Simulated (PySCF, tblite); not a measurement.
Isomers of C4H6NO (doublet state). Calculated harmonic vibrations of the isolated species, GFN2-xTB (tblite), most abundant isotopes, no scaling. The method is semi-empirical: single wavenumbers can be off by several per cent or more. One conformer each. Open shells enter through the occupations alone, without spin polarisation, and single modes of such species can be off by tens of per cent.

Electronic energies: B3LYP/pcH-1 single points on the GFN2-xTB geometries (PySCF, gas phase).

```
          SMILES  electronic energy, lowest = 0 (kJ/mol)
    O=C1CC[CH]N1                                     0.0
     C[C](O)CC#N                                    94.5
C[C@H]1[CH]ON=C1                                   239.4
    C=C(C)N[C]=O                                    57.8
    CC1=CON[CH]1                                   225.8
    O=C1C[CH]CN1                                    22.5
     O=CN[C]1CC1                                   148.0
     O=C1CCC[N]1                                   117.2
```

Q: How do GFN2-xTB zero-point energies change the relative energies?

A: 
```csv
SMILES,ZPE (kJ/mol),of it from modes above 1550 cm⁻¹,electronic (kJ/mol),"with ZPE, lowest = 0 (kJ/mol)",lowest mode (cm⁻¹),rings
O=C1CC[CH]N1,245.8,120.8,0.0,0.0,72,1
O=C1C[CH]CN1,241.8,118.6,22.5,18.5,128,1
C=C(C)N[C]=O,240.9,132.1,57.8,52.9,97,0
C[C](O)CC#N,238.0,124.1,94.5,86.7,63,0
O=C1CCC[N]1,248.6,118.0,117.2,120.1,138,1
O=CN[C]1CC1,242.5,129.4,148.0,144.7,87,1
CC1=CON[CH]1,242.3,121.4,225.8,222.3,25,1
C[C@H]1[CH]ON=C1,242.1,118.8,239.4,235.7,166,1
```

The zero-point energies span 10.6 kJ/mol, from `C[C](O)CC#N` to `O=C1CCC[N]1`. The order is unchanged.

Q: And how do the electronic energies of GFN2-xTB itself compare?

A: `O=C1CC[CH]N1` 0.0; `O=C1C[CH]CN1` 42.8; `C=C(C)N[C]=O` 128.0; `C[C](O)CC#N` 177.0; `O=C1CCC[N]1` 40.9; `O=CN[C]1CC1` 169.6; `CC1=CON[CH]1` 175.6; `C[C@H]1[CH]ON=C1` 198.8 kJ/mol, lowest = 0. Against the energies above, taken from the same isomer `O=C1CC[CH]N1`, the largest difference is 82.5 kJ/mol.

Q: What do entropy and thermal enthalpy add at 298.15 K and 1 bar (rigid rotor, harmonic oscillator, one conformer each)?

A: 
| SMILES | point group | symmetry number | S (J/(mol K)) | H − H(0) (kJ/mol) | ZPE + H − H(0) − TS (kJ/mol) |
| --- | --- | --- | --- | --- | --- |
| O=C1CC[CH]N1 | Cs | 1 | 325.8 | 17.98 | 166.6 |
| O=C1C[CH]CN1 | Cs | 1 | 323.0 | 18.00 | 163.5 |
| C=C(C)N[C]=O | Cs | 1 | 344.8 | 20.67 | 158.8 |
| C[C](O)CC#N | C1 | 1 | 358.8 | 22.15 | 153.2 |
| O=C1CCC[N]1 | C1 | 1 | 314.3 | 16.58 | 171.5 |
| O=CN[C]1CC1 | C1 | 1 | 333.0 | 18.89 | 162.1 |
| C[C@H]1[CH]ON=C1 | C1 | 1 | 322.9 | 18.14 | 164.0 |

S holds R ln(2S + 1) for the spin.

Not tabulated: `CC1=CON[CH]1` (point group not settled).

Wall time of the runs with 12 atoms in the input: PySCF (8 runs), 26 to 69 s each. They ran on one thread of various AMD EPYC and Arm Neoverse processors. Each time covers all that its run computed. The hosts were shared with other jobs.
